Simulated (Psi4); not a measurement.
# CH7AlSi (SMILES [CH3][AlH][SiH3]) at wB97X-V/cc-pVDZ, part 2 of 2

Psi4 1.11.

### 3 The distorted shape, same level

Contents of input.inp:

```
memory 2200 mb

molecule geom {
  0 1
  C     -2.60772190     1.42390675    -2.23620741
  Al     0.86464986     0.18103387    -2.10109199
  Si     2.28685774    -2.49633010     1.42570387
  H     -3.51630222     0.84206007    -4.00329031
  H     -3.78350949     0.77554171    -0.66962445
  H     -2.62586327     3.49466863    -2.23242796
  H      2.76911585     0.93635741    -4.30602443
  H      0.72443218    -4.84015741     1.60636169
  H      1.89010407    -0.74644182     4.62699442
  H      4.97952849    -3.30192035     1.24617989
  units au
  symmetry c1
}

set {
  basis cc-pVDZ
  puream true
  e_convergence 1e-09
  d_convergence 1e-08
  scf_type pk
  dft_radial_points 99
  dft_spherical_points 590
}

result, w = energy("wb97x-v", return_wfn=True)
```

Started as:

```sh
$ psi4 -i input.inp -o input.out -n 1
```

input.out:

```text
Psi4 1.11 release

   => Loading Basis Set <=

    Name: CC-PVDZ
    Role: ORBITAL
    Keyword: BASIS

         ---------------------------------------------------------
                                   SCF
                              RKS Reference
                        1 Threads,   2098 MiB Core
         ---------------------------------------------------------

  ==> Geometry <==

    Molecular point group: c1
    Full point group: C1

    Geometry (in Bohr), charge = 0, multiplicity = 1:

       Center              X                  Y                   Z               Mass
    ------------   -----------------  -----------------  -----------------  -----------------
         C           -3.370519212803     2.109328767478    -1.595789511321    12.000000000000
         AL           0.101852547197     0.866455887478    -1.460674091321    26.981538530000
         SI           1.524060427197    -1.810908082522     2.066121768679    27.976926534650
         H           -4.279099532803     1.527482087478    -3.362872411321     1.007825032230
         H           -4.546306802803     1.460963727478    -0.029206551321     1.007825032230
         H           -3.388660582803     4.180090647478    -1.592010061321     1.007825032230
         H            2.006318537197     1.621779427478    -3.665606531321     1.007825032230
         H           -0.038365132803    -4.154735392522     2.246779588679     1.007825032230
         H            1.127306757197    -0.061019802522     5.267412318679     1.007825032230
         H            4.216731177197    -2.616498332522     1.886597788679     1.007825032230

  Running in c1 symmetry.

  Rotational constants: A =      0.50509  B =      0.09094  C =      0.08107 [cm^-1]
  Rotational constants: A =  15142.22276  B =   2726.43003  C =   2430.39598 [MHz]
  Nuclear repulsion =  126.361924349593210

  Charge       = 0
  Multiplicity = 1
  Electrons    = 40
  Nalpha       = 20
  Nbeta        = 20

  ==> Algorithm <==

  SCF Algorithm Type is PK.
  DIIS enabled.
  MOM disabled.
  Fractional occupation disabled.
  Guess Type is SAD.
  Energy threshold   = 1.00e-09
  Density threshold  = 1.00e-08
  Integral threshold = 1.00e-12

  ==> Primary Basis <==

  Basis Set: CC-PVDZ
    Blend: CC-PVDZ
    Number of shells: 43
    Number of basis functions: 85
    Number of Cartesian functions: 88
    Spherical Harmonics?: true
    Max angular momentum: 2

  ==> DFT Potential <==

   => LibXC <=

    Version 7.1.2

   => Composite Functional: WB97X-V <=

    wB97X-V Hyb-GGA Exchange-Correlation Functional

    Deriv               =              1
    GGA                 =           TRUE
    Meta                =          FALSE

    Exchange Hybrid     =           TRUE
    MP2 Hybrid          =          FALSE

   => Exchange-Correlation Functionals <=

    1.0000   wB97X-V range-separated functional

   => Exact (HF) Exchange <=

    0.8330            HF,LR [omega = 0.3000]
    0.1670               HF

   => LibXC Density Thresholds  <==

    XC_HYB_GGA_XC_WB97X_V:  1.00E-14

   => VV10 Non-Local Parameters <=

    VV10 B              =     6.0000E+00
    VV10 C              =     1.0000E-02

   => Molecular Quadrature <=

    Radial Scheme          =       TREUTLER
    Pruning Scheme         =           NONE
    Nuclear Scheme         =       TREUTLER

    Blocking Scheme        =         OCTREE
    BS radius alpha        =              1
    Pruning alpha          =              1
    Radial Points          =             99
    Spherical Points       =            590
    Total Points           =         555843
    Total Blocks           =           3925
    Max Points             =            256
    Max Functions          =             85
    Weights Tolerance      =       1.00E-15

  ==> Integral Setup <==

  Using in-core PK algorithm.
   Calculation information:
      Number of atoms:                  10
      Number of AO shells:              43
      Number of primitives:            157
      Number of atomic orbitals:        88
      Number of basis functions:        85

      Integral cutoff                 1.00e-12
      Number of threads:                 1

  Performing in-core PK
  Using 20044020 doubles for integral storage.
  We computed 411932 shell quartets total.
  Whereas there are 447931 unique shell quartets.

  Computing range-separated integrals for PK
  We computed 411932 wK shell quartets total.
  Whereas there are 447931 wK unique shell quartets.

  ==> DiskJK: Disk-Based J/K Matrices <==

    J tasked:                  Yes
    K tasked:                  Yes
    wK tasked:                 Yes
    Omega:               3.000E-01
    Memory [MiB]:              449
    Schwarz Cutoff:          1E-12

  Cached 100.0% of DFT collocation blocks in 1.098 [GiB].

  Minimum eigenvalue in the overlap matrix is 1.0312204906E-02.
  Reciprocal condition number of the overlap matrix is 1.9971658205E-03.
    Using symmetric orthogonalization.

  ==> Pre-Iterations <==

  SCF Guess: Superposition of Atomic Densities via on-the-fly atomic UHF (no occupation information).

   -------------------------
    Irrep   Nso     Nmo
   -------------------------
     A         85      85
   -------------------------
    Total      85      85
   -------------------------

  ==> Iterations <==

                        Total Energy        Delta E     RMS |[F,P]|

   @RKS iter SAD:  -573.06232948268666   -5.73062e+02   0.00000e+00
   @RKS iter   1:  -573.93909383276298   -8.76764e-01   5.81075e-03 ADIIS/DIIS
   @RKS iter   2:  -574.01451479698289   -7.54210e-02   4.07367e-03 ADIIS/DIIS
   @RKS iter   3:  -574.07988175716571   -6.53670e-02   3.10051e-04 ADIIS/DIIS
   @RKS iter   4:  -574.08070985291420   -8.28096e-04   9.41843e-05 DIIS
   @RKS iter   5:  -574.08080482849300   -9.49756e-05   2.09605e-05 DIIS
   @RKS iter   6:  -574.08081028811182   -5.45962e-06   3.56701e-06 DIIS
   @RKS iter   7:  -574.08081049981377   -2.11702e-07   7.91198e-07 DIIS
   @RKS iter   8:  -574.08081050794476   -8.13100e-09   1.76389e-07 DIIS
   @RKS iter   9:  -574.08081050848421   -5.39444e-10   3.48384e-08 DIIS
   @RKS iter  10:  -574.08081050850603   -2.18279e-11   7.35233e-09 DIIS
  Energy and wave function converged.

  ==> Post-Iterations <==

   Electrons on quadrature grid:
      Ntotal   =   39.9999992780 ; deviation = -7.220e-07

    Orbital Energies [Eh]
    ---------------------

    Doubly Occupied:

       1A    -66.159638     2A    -56.081513     3A    -10.260975
       4A     -5.397108     5A     -4.253794     6A     -3.748233
       7A     -3.746787     8A     -3.745780     9A     -2.803491
      10A     -2.795127    11A     -2.794120    12A     -0.812506
      13A     -0.643963    14A     -0.509940    15A     -0.502022
      16A     -0.500299    17A     -0.448063    18A     -0.403405
      19A     -0.388749    20A     -0.352789

    Virtual:

      21A      0.000291    22A      0.070544    23A      0.094376
      24A      0.118214    25A      0.135525    26A      0.155060
      27A      0.191588    28A      0.208108    29A      0.214312
      30A      0.217126    31A      0.270522    32A      0.295155
      33A      0.321640    34A      0.326992    35A      0.345235
      36A      0.353127    37A      0.376002    38A      0.396008
      39A      0.423458    40A      0.462458    41A      0.507490
      42A      0.543090    43A      0.546387    44A      0.564973
      45A      0.575534    46A      0.581239    47A      0.610896
      48A      0.641995    49A      0.657521    50A      0.677631
      51A      0.751496    52A      0.765523    53A      0.776819
      54A      0.817613    55A      0.844508    56A      0.919469
      57A      0.950729    58A      1.001905    59A      1.176141
      60A      1.216884    61A      1.240157    62A      1.375506
      63A      1.464586    64A      1.496393    65A      1.537418
      66A      1.541772    67A      1.589380    68A      1.603704
      69A      1.636085    70A      1.677966    71A      1.723313
      72A      1.750836    73A      1.762552    74A      1.786983
      75A      1.812445    76A      1.864814    77A      1.942634
      78A      2.040809    79A      2.085231    80A      2.099039
      81A      2.221945    82A      2.236371    83A      2.547608
      84A      2.571826    85A      2.582591

    Final Occupation by Irrep:
              A
    DOCC [    20 ]
    NA   [    20 ]
    NB   [    20 ]

  @RKS Final Energy:  -574.08081050850603

   => Energetics <=

    Nuclear Repulsion Energy =            126.3619243495932096
    One-Electron Energy =               -1044.8213035491839946
    Two-Electron Energy =                 378.8553472044942509
    DFT Exchange-Correlation Energy =     -34.6413446591805396
    Empirical Dispersion Energy =           0.0000000000000000
    VV10 Nonlocal Energy =                  0.1645661457710506
    Total Energy =                       -574.0808105085060333

Computation Completed

Properties will be evaluated at   0.000000,   0.000000,   0.000000 [a0]

Properties computed using the SCF density matrix

 Multipole Moments:

 ------------------------------------------------------------------------------------
     Multipole            Electronic (a.u.)      Nuclear  (a.u.)        Total (a.u.)
 ------------------------------------------------------------------------------------

 L = 1.  Multiply by 2.5417464519 to convert [e a0] to [Debye]
 Dipole X            :          2.1479784           -2.4642618           -0.3162834
 Dipole Y            :         -0.4116830            0.5252483            0.1135654
 Dipole Z            :         -1.5895496            1.1132986           -0.4762510
 Magnitude           :                                                    0.5828784

 ------------------------------------------------------------------------------------

	total time  =        129 seconds =       2.15 minutes

    Psi4 run time: 0:02:09.99
```

It took 2.2 min on 1 thread of Intel Xeon Platinum 8559C (Emerald Rapids), shared host; peak memory 1.6 GiB.

### 4 Results

This closing draws on all 2 parts.

At wB97X-V/cc-pVDZ:

| quantity | value |
| --- | --- |
| first shape: total energy | -574.11580 Eh |
| first shape: dipole moment | 1.11 D |
| first shape: HOMO energy | -9.54 eV |
| first shape: LUMO energy | 0.22 eV |
| first shape: HOMO–LUMO gap | 9.76 eV |
| distorted shape: total energy | -574.08081 Eh |
| distorted shape: dipole moment | 1.48 D |
| distorted shape: HOMO energy | -9.60 eV |
| distorted shape: LUMO energy | 0.01 eV |
| distorted shape: HOMO–LUMO gap | 9.61 eV |
| energy change with the Si3–H9 bond stretched from 1.494 to 1.942 Å | 0.952 eV |

In words: With the Si3–H9 bond stretched from 1.494 to 1.942 Å the energy rises by 0.95 eV (91.9 kJ/mol). The first shape isn't relaxed at this level, so the change isn't measured from a minimum.
